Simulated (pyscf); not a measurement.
5 gas-phase steps of one pattern: 1,1-elimination on the singlet surface, Al–H + Al–O or Ga–H + Ga–O or H–In + In–O broken and H–O formed. Structures and frequencies: ωB97X-D3(BJ)/def2-SVP in PySCF. Electronic energies in kcal/mol, between the relaxed ends of the descent from the saddle (adducts or complexes of the species named), with the reactant end as zero; ΔE‡ and ΔE at ωB97X-D3(BJ)/def2-TZVP. Rows were drawn at random from the steps of this pattern with a verified saddle, stable references and a bound adduct at one end at least.

```json
[
 {"row": "1", "step": "HO–InH–Cl (SMILES [OH][InH][Cl]) -> Cl–In (SMILES [Cl][In]) [singlet] + H₂O (SMILES O)", "ΔE": "-19.8", "ΔE‡": "47.6"},
 {"row": "2", "step": "HO–InH–AsH₂ (SMILES [OH][InH][AsH2]) → H₂As–In (SMILES [AsH2][In]) [singlet] + H₂O (SMILES O)", "ΔE": "-3.4", "ΔE‡": "49.4"},
 {"row": "3", "step": "HO–GaH–OH (SMILES [OH][GaH][OH]) → HO–Ga (SMILES [OH][Ga]) [singlet] + H₂O (SMILES O)", "ΔE": "+8.8", "ΔE‡": "60.6"},
 {"row": "4", "step": "H₃Si–O–GaH₂ (SMILES [SiH3][O][GaH2]) -> GaH (SMILES [GaH]) [singlet] + HO–SiH₃ (SMILES O[SiH3])", "ΔE": "+29.8", "ΔE‡": "64.7"},
 {"row": "5", "step": "HO–AlH–O–SiH₃ (SMILES [OH][AlH][O][SiH3]) → HO–Al (SMILES [OH][Al]) [singlet] + HO–SiH₃ (SMILES O[SiH3])", "ΔE": "+43.6", "ΔE‡": "?"}
]
```

Task: Fit ΔE‡ = a + b·ΔE to the other rows and predict row 5.

Result: Over the 4 complete rows the means are +3.9 (ΔE) and 55.6 (ΔE‡); least squares gives b = 0.38 and a = 54.1 kcal/mol, with residuals of 2.4 kcal/mol (root mean square; largest 3.4, row 2). For row 5: 54.1 + 0.38 × (+43.6) = 70.7 kcal/mol, an extrapolation. The computed barrier is 78.0 kcal/mol, 7.3 over the line. The line follows the complete rows closely but misses this one by more than their scatter. The rows mix metals and substituents, so the slope doesn't tell how early or late the saddles are. Each barrier is that of the saddle found. Elements up to Kr have no core potential and no relativistic terms here. Elements past Kr carry the def2 core potentials, without spin-orbit coupling.
